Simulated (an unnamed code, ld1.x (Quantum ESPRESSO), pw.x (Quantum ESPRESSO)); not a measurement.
## Equation-of-state test of one TM potential (astatine)

At, norm-conserving Troullier–Martins (Kleinman–Bylander form), made with ld1.x (Quantum ESPRESSO) 7.5 (PBE, scalar-relativistic). Core [Xe] 4f14 5d10, reference 6s2 6p5. Waves: 6s (bound): rc 1.75 bohr; 6d channel at -0.2 Ry: rc 1.60 bohr; 6p (bound): rc 1.90 bohr. Local part: the p channel. Core correction: none.

Atomic tests: cutoffs needed: 35 Ry and 60 Ry (the cutoffs (Ry, on a coarse ladder) from which the occupation-weighted sum of valence levels, in a spherical-Bessel basis at the reference potential, stays within 10 and 1 mRy of its value at 400 Ry); ghost test: no extra level below or beside the all-electron valence levels (s, d, p, f tested) (spherical-Bessel basis up to 400 Ry, 20 bohr box); largest excitation error: -45 meV (all-electron minus pseudo) for 6s2 6p2, out of 7 test configurations.

Crystal test: fcc At in pw.x 7.5, no spin, 11³ k-points, Fermi–Dirac smearing 0.01 Ry, cutoffs 75/300 Ry. The reference is all-electron LAPW (unnamed code) with the same functional, mesh and smearing; V0 and B0 come from Birch–Murnaghan fits to the pressures at five volumes. Errors are pseudo minus all-electron; Δ is the rms difference of the E(V) curves that follow from these fits, minima aligned, over ±6 % about the mean V0. Mesh and smearing are coarse, so the numbers serve the comparison and aren't converged zero-temperature values; the lattice is a test structure that the element need not adopt.

```csv
V (Å³/atom),P all-electron (GPa),P pseudo (GPa)
37.577,1.26,-3.71
38.566,0.55,-3.91
39.555,-0.04,-4.06
40.544,-0.54,-4.17
41.533,-0.96,-4.24
```

All-electron: a0 = 5.405 Å (V0 = 39.48 Å³/atom), B0 = 22.0 GPa.

Pseudopotential: mean pressure error (GPa): -4.08. The pressure does not cross zero within the volumes sampled, so no fit is given. This is a poor potential for the solid. The atomic tests give no hint of an error of this size, and its cause was not traced.

**Question.** At the middle volume, how do free energy and pressure move when the wave cutoff is lowered (ecutrho kept at four times it)?

**Answer.**

```json
{"cutoff (Ry)": "34", "shift of F (meV/atom)": "+79.9", "shift of P (GPa)": "-0.94"}
{"cutoff (Ry)": "45", "shift of F (meV/atom)": "+49.0", "shift of P (GPa)": "-0.24"}
{"cutoff (Ry)": "60", "shift of F (meV/atom)": "+7.0", "shift of P (GPa)": "-0.18"}
```

The run at the middle volume (56 k-points, 7 iterations) took about 16 s on one core of a shared host (Neoverse-V2, 96 threads, 742 GiB, load 34).
